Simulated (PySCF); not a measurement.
# CH₂NP: NMR shifts and electronic excitations

Wanted: the NMR shifts and electronic excitations of CH₂NP (`NC#P`), by calculation.

Programs: PySCF 2.14.0, with density-fitted response routines of our own. Each step states its level of theory. These are calculated values for one molecule in the gas phase, unless marked as measured. Atoms are numbered from 0 throughout.

## Step 1: The starting structure

5 atoms, charge 0, multiplicity 1; geometry from: GFN2-xTB, normal-mode sample at 300 K. It lies 0.40 eV above the xTB minimum.

Bonds of the start (Å): N0–C1 1.34, C1–P2 1.56, N0–H3 1.16, N0–H4 1.05.

## Step 2: Shielding tensors: PBE0/pcSseg-1

What the job is given:

```
{"job": {"kind": "nmr", "xc": "PBE0", "basis": "pcSseg-1"}, "charge": 0, "multiplicity": 1}
N     -0.644391     0.046153     0.178649
C      0.681177    -0.007202    -0.040742
P      2.239974    -0.062840    -0.088624
H     -1.124595    -0.966467     0.475937
H     -1.267384     0.721291    -0.339960
```

Level: GIAO PBE0/pcSseg-1 NMR shielding, non-relativistic, gas phase.

Started as:

```bash
$ OMP_NUM_THREADS=1 python probes_run.py task.json out
```

This one command runs all jobs of the session in turn.

What it wrote:

```text
coarse grid: 5016 points
cycle   1  E = -435.0454230576  dE =  2.358e-01  |g| = 2.374e-01  |ddm| = 2.152e+00
cycle   2  E = -435.0498330738  dE = -4.410e-03  |g| = 2.087e-01  |ddm| = 5.673e-01
cycle   3  E = -435.0575347888  dE = -7.702e-03  |g| = 1.674e-01  |ddm| = 3.844e-01
cycle   4  E = -435.0654541949  dE = -7.919e-03  |g| = 2.925e-02  |ddm| = 1.615e-01
cycle   5  E = -435.0656813620  dE = -2.272e-04  |g| = 5.748e-03  |ddm| = 2.558e-02
cycle   6  E = -435.0656863175  dE = -4.955e-06  |g| = 3.543e-03  |ddm| = 5.431e-03
cycle   7  E = -435.0656889188  dE = -2.601e-06  |g| = 2.560e-04  |ddm| = 2.030e-03
final grid: 44872 points
cycle   8  E = -435.0812889447  dE = -7.687e-07  |g| = 7.575e-03  |ddm| = 1.353e-02
cycle   9  E = -435.0811955365  dE =  9.341e-05  |g| = 1.935e-02  |ddm| = 2.177e-02
cycle  10  E = -435.0813041513  dE = -1.086e-04  |g| = 1.421e-03  |ddm| = 1.705e-02
cycle  11  E = -435.0813046534  dE = -5.021e-07  |g| = 1.218e-04  |ddm| = 1.014e-03
cycle  12  E = -435.0813046578  dE = -4.369e-09  |g| = 5.372e-05  |ddm| = 2.333e-04
cycle  13  E = -435.0813046587  dE = -9.564e-10  |g| = 7.784e-06  |ddm| = 7.327e-05
converged SCF energy = -435.0813046587

GIAO shielding tensors (ppm)
atom      isotropic    diamagn.    paramagn.     s11        s22        s33       span
  0 N      157.309     321.552    -164.242     97.408    152.859    221.661    124.253
  1 C       28.484     261.162    -232.678   -117.953    -97.192    300.598    418.552
  2 P      418.231     968.869    -550.638    165.603    437.401    651.690    486.086
  3 H       24.123      25.200      -1.077     17.634     23.677     31.058     13.424
  4 H       25.903      28.712      -2.809     20.780     23.640     33.289     12.509
```

Wall time 3.5 s (1 thread of Arm Neoverse V2, shared host); peak memory 0.3 GiB.

Shifts follow as δ = σ(reference) − σ, with reference shieldings (ppm) from runs at the same level and on the same kind of geometry: 1H TMS 31.72, 13C TMS 186.9, 15N NH3 267.7, 31P H3PO4 318.4. The references are single molecules in the gas phase, so shifts against H2O, NH3 or PH3 are not on the usual liquid scales. Each atom is listed at this fixed geometry, with no averaging over motion; a spectrum would average atoms that exchange fast.

```
atoms                         environment  σ (ppm)  δ (ppm)
   C1               carbon bonded to N, P     28.5    158.4
   H3  hydrogen on a nitrogen bonded to C    24.12     7.59
   H4  hydrogen on a nitrogen bonded to C    25.90     5.81
   N0           nitrogen bonded to C, 2 H    157.3    110.4
   P2              phosphorus bonded to C    418.2    -99.9
```

Charges from the same density, by scheme (e):

```
atoms  Mulliken    IAO  Hirshfeld  ESP fit
   N0     -0.51  -0.42      -0.16    -0.66
   C1     -0.12  -0.23      -0.08    -0.01
   P2      0.11   0.09      -0.07    -0.09
```

Mayer bond orders: N0–C1 1.16, C1–P2 2.57.

Orbitals, density, ELF and potential are computed afterwards from the orbital file.

Frontier orbitals at PBE0/pcSseg-1, with the share of their density that lies nearest to each atom:

```
orbital  energy (eV)                    lies on
   HOMO        -6.24  P2 54 %; N0 21 %; C1 20 %
   LUMO        -1.08  P2 53 %; C1 29 %; H3 12 %
```

ELF in a plane through or near 5 of the atoms.

Values, 10 rows by 14 columns:
```
0.00 0.00 0.00 0.00 0.00 0.00 0.00 0.00 0.00 0.00 0.00 0.00 0.00 0.00
0.00 0.00 0.00 0.00 0.00 0.00 0.00 0.00 0.00 0.00 0.00 0.00 0.00 0.00
0.00 0.00 0.05 0.16 0.15 0.15 0.03 0.00 0.44 0.24 0.00 0.00 0.00 0.00
0.00 0.09 0.54 0.72 0.60 0.56 0.26 0.13 0.98 0.98 0.16 0.00 0.00 0.00
0.01 0.44 0.92 0.36 0.14 0.88 0.55 0.58 0.90 0.72 0.06 0.00 0.00 0.00
0.01 0.51 0.94 0.19 0.30 0.79 0.20 0.64 0.42 0.49 0.02 0.00 0.00 0.00
0.00 0.26 0.80 0.84 0.65 0.83 0.60 0.26 0.96 0.97 0.25 0.00 0.00 0.00
0.00 0.02 0.29 0.46 0.40 0.48 0.22 0.02 0.77 0.87 0.03 0.00 0.00 0.00
0.00 0.00 0.01 0.03 0.05 0.06 0.02 0.00 0.01 0.00 0.00 0.00 0.00 0.00
0.00 0.00 0.00 0.00 0.00 0.00 0.00 0.00 0.00 0.00 0.00 0.00 0.00 0.00
```
The map spans 9.7 Å across and 7.2 Å up, centred on the molecule. Atoms in the plane (x, y in Å): N0 (0.6, 0.0), C1 (-0.7, -0.1), P2 (-2.3, 0.0), H3 (1.1, 1.0), H4 (1.2, -0.9).

log10 of the density (e/Å³) in the same plane.

Ten even steps from ' ' (-4.0) to '@' (1.5):
```
                                                        
                                                        
          ..............                                
      ..::::::::::::::::::....::::::::..                
    ..::::----------------::::--------::..              
  ..::----================--====++++====::..            
....----====++++++++++++====++++****++==--::            
..::--==++++**************++****####**++--::            
::::====++**########################**++--::            
::--==++****%%@@%%##########%%%%%%##**++--::            
::--==++****##@@%%####%%%%##%%@@%%##**++--::            
::::====++**########################**++--::            
..::--==++++********************####**++--::            
....::--====++++++++++++++====++****++==--::            
  ..::----======================++++==--::..            
    ..::::------------------::--------::..              
      ....::::::::::::::::::....::::....                
          ................                              
                                                        
                                                        
```
The map spans 9.7 Å across and 7.2 Å up, centred on the molecule. Atoms in the plane (x, y in Å): N0 (0.6, 0.0), C1 (-0.7, -0.1), P2 (-2.3, 0.0), H3 (1.1, 1.0), H4 (1.2, -0.9).

On the surface of density 0.002 e/bohr³ the electrostatic potential runs from -0.94 V near C1 to 2.35 V near H3.

## Step 3: TDDFT and polarisability: wB97X-D/def2-SVPD

What the job is given:

```
{"job": {"kind": "uv", "xc": "wB97X-D", "basis": "def2-SVPD", "nstates": 5, "ntriplets": 2}, "charge": 0, "multiplicity": 1}
N     -0.644391     0.046153     0.178649
C      0.681177    -0.007202    -0.040742
P      2.239974    -0.062840    -0.088624
H     -1.124595    -0.966467     0.475937
H     -1.267384     0.721291    -0.339960
```

Method: TDDFT wB97X-D/def2-SVPD, vertical, gas phase, core orbitals frozen in the response.

What it wrote:

```text
coarse grid: 5016 points
cycle   1  E = -435.0524539246  dE =  1.814e-01  |g| = 2.862e-01  |ddm| = 2.667e+00
cycle   2  E = -435.0419017493  dE =  1.055e-02  |g| = 3.994e-01  |ddm| = 7.194e-01
cycle   3  E = -435.0870596645  dE = -4.516e-02  |g| = 5.293e-02  |ddm| = 3.888e-01
cycle   4  E = -435.0878946108  dE = -8.349e-04  |g| = 1.481e-02  |ddm| = 1.264e-01
cycle   5  E = -435.0879988846  dE = -1.043e-04  |g| = 3.655e-03  |ddm| = 4.581e-02
cycle   6  E = -435.0880114169  dE = -1.253e-05  |g| = 2.195e-03  |ddm| = 1.333e-02
cycle   7  E = -435.0880144059  dE = -2.989e-06  |g| = 9.426e-04  |ddm| = 4.937e-03
final grid: 44872 points
cycle   8  E = -435.1380497125  dE = -2.260e-05  |g| = 6.196e-03  |ddm| = 4.993e-02
cycle   9  E = -435.1380407161  dE =  8.996e-06  |g| = 8.375e-03  |ddm| = 1.445e-02
cycle  10  E = -435.1380593913  dE = -1.868e-05  |g| = 1.072e-03  |ddm| = 7.972e-03
cycle  11  E = -435.1380596810  dE = -2.898e-07  |g| = 2.923e-04  |ddm| = 1.260e-03
cycle  12  E = -435.1380597249  dE = -4.388e-08  |g| = 8.794e-05  |ddm| = 6.752e-04
cycle  13  E = -435.1380597322  dE = -7.309e-09  |g| = 2.953e-05  |ddm| = 2.456e-04
cycle  14  E = -435.1380597340  dE = -1.736e-09  |g| = 8.961e-06  |ddm| = 1.577e-04
cycle  15  E = -435.1380597341  dE = -1.490e-10  |g| = 1.809e-06  |ddm| = 5.384e-05
converged SCF energy = -435.1380597341

Static polarisability (au): isotropic 48.368, principal 34.202 36.616 74.285

Singlet excitations
state   eV       nm        f      main configurations
  1   3.3233    373.1   0.00006   H->L 0.97
  2   4.6223    268.2   0.00612   H-1->L 0.46, H->L+1 0.32, H->L+2 0.21
  3   5.3663    231.0   0.00257   H->L+2 0.42, H->L+1 0.27, H-1->L+1 0.16
  4   5.4158    228.9   0.00121   H-1->L+1 0.43, H-1->L+2 0.29, H->L+2 0.16
  5   6.6194    187.3   0.05995   H-1->L+2 0.50, H-1->L+1 0.33, H-1->L 0.10

Triplet excitations (Tamm-Dancoff, eV): 2.9779 3.3991
```

Run time: 3 s. Hardware: 1 thread of Arm Neoverse V2, shared host; peak memory 0.35 GiB.

The orbitals next to the gap, with their largest atomic shares:

```
orbital      eV                      atoms
 HOMO−3  -12.44  N0 53 %, C1 29 %, P2 10 %
 HOMO−2  -11.68   P2 76 %, C1 19 %, N0 5 %
 HOMO−1   -9.28   C1 48 %, P2 40 %, N0 9 %
   HOMO   -8.00  P2 46 %, C1 31 %, N0 22 %
   LUMO    0.73  P2 51 %, C1 27 %, N0 11 %
 LUMO+1    1.73  P2 32 %, C1 26 %, N0 18 %
 LUMO+2    1.82  C1 32 %, P2 26 %, N0 21 %
```

With each of the 5 states as a Gaussian band of 0.4 eV half-width at 1/e, the curve within the window shown has maxima at 267 nm (ε 250), 232 nm (ε 160), 187 nm (ε 2,400) L/(mol cm). Beyond the last state computed it falls off for lack of states. The curve at chosen wavelengths:

(nm, ε (L/mol/cm)): (179, 1383), (190, 2280), (201, 663), (212, 97), (223, 130), (234, 160), (245, 155), (256, 209), (267, 252), (278, 210), (289, 123), (300, 55), (311, 20), (323, 6), (334, 2), (345, 2), (356, 2), (367, 2), (378, 2), (389, 2), (400, 2), (411, 1), (422, 1), (433, 1), (444, 0), (455, 0)

Leading natural transition orbitals of singlet state 5: the hole lies on C1 47 %; P2 44 %; the particle on H3 39 %; H4 23 %; C1 17 %.

Leading natural transition orbitals of singlet state 1: the hole lies on P2 55 %; C1 24 %; N0 17 %; the particle on P2 57 %; C1 31 %; H3 7 %.

Further results of this job:

```
           property  computed
  dipole moment (D)      3.03
polarisability (Å³)      7.17
 HOMO–LUMO gap (eV)      8.72
      −ε(HOMO) (eV)      8.00
```

## Step 4: What came out

| quantity | value |
| --- | --- |
| 13C shifts against TMS (PBE0/pcSseg-1) | 158.4 ppm |
| 1H shifts against TMS (PBE0/pcSseg-1) | 7.59, 5.81 ppm |
| 15N shifts against NH3 (PBE0/pcSseg-1) | 110.4 ppm |
| 31P shifts against H3PO4 (PBE0/pcSseg-1) | -99.9 ppm |
| surface potential, least and greatest | -0.94 V and 2.35 V |
| lowest singlet (wB97X-D/def2-SVPD) | 3.32 eV (373 nm), f = 0.000 |
| brightest single state of those computed | state 5, 6.62 eV, f = 0.060 |
| lowest triplet | 2.98 eV |

What this shows: Shifts at one fixed geometry are not the observed spectrum, which averages over the motion. At PBE0/pcSseg-1: The largest span, 486 ppm, is at P2, where the paramagnetic term is -551 ppm. By nearest atom (PBE0/pcSseg-1), the HOMO sits on P2 54 %; N0 21 % and the LUMO on P2 53 %; C1 29 %. The first singlet state (HOMO→LUMO 0.97) lies at 3.32 eV and is dark; of the 5 states computed, the strongest absorption comes from state 5 at 6.62 eV (the last computed, so partners may be missing). The lowest triplet lies 0.35 eV below the lowest singlet (triplets in Tamm-Dancoff, singlets in full TDDFT).
